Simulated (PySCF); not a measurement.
A species of formula C4H7Cl has this rotational fingerprint, computed with PBE0-D3(BJ)/def2-SVP geometry optimisation, gas phase in PySCF 2.14.0:

```
Rotational constants : A = 5122, B = 3219, C = 2177 MHz
Dipole components    : |μa| = 1.22 D, |μb| = 0.85 D, |μc| = 0.15 D
Inertial defect      : -23.53 u·Å²
κ                    : -0.29
```

Problem. Which structure is it? (One computed conformer of each.)
A. `CC(C)=CCl` (1-chloro-2-methylpropene)
B. `[CH3:1][CH2:2]/[CH:3]=[CH:4]\[Cl:5]` with C1–C2–C3–C4 115°
C. `[CH2:1]=[C:2]([Cl:3])[CH2:4][CH3:5]` with C1–C2–C4–C5 116°

Solution. C. It is C=C(Cl)CC, an asymmetric top, point group C1. The candidates at the same level (rigid rotor, commonest isotopes):

```json
{"SMILES": "CC/C=C\\Cl", "A (MHz)": "8904", "B (MHz)": "1966", "C (MHz)": "1748", "μa (D)": "1.20", "μb (D)": "0.85", "μc (D)": "0.05", "Δ (u·Å²)": "-24.70", "point group": "C1", "rotor": "near-prolate asymmetric top"}
{"SMILES": "C=C(Cl)CC", "A (MHz)": "5122", "B (MHz)": "3219", "C (MHz)": "2177", "μa (D)": "1.22", "μb (D)": "0.85", "μc (D)": "0.15", "Δ (u·Å²)": "-23.53", "point group": "C1", "rotor": "asymmetric top"}
{"SMILES": "CC(C)=CCl", "A (MHz)": "8443", "B (MHz)": "2255", "C (MHz)": "1820", "μa (D)": "1.83", "μb (D)": "0.17", "μc (D)": "0.01", "Δ (u·Å²)": "-6.31", "point group": "near Cs", "rotor": "asymmetric top"}
```

`CC(C)=CCl` has A 65 % too high; `CC/C=C\Cl` has A 74 % too high. No structure here is proved a minimum.

Time and hardware: 3 timed runs behind this (PBE0-D3(BJ)/def2-SVP geometry optimisation; inputs of 12 atoms) took 15 to 32 s of wall time each, on one thread of Intel Xeon Platinum 8375C (where recorded). Some hosts were shared, so the times are rough.
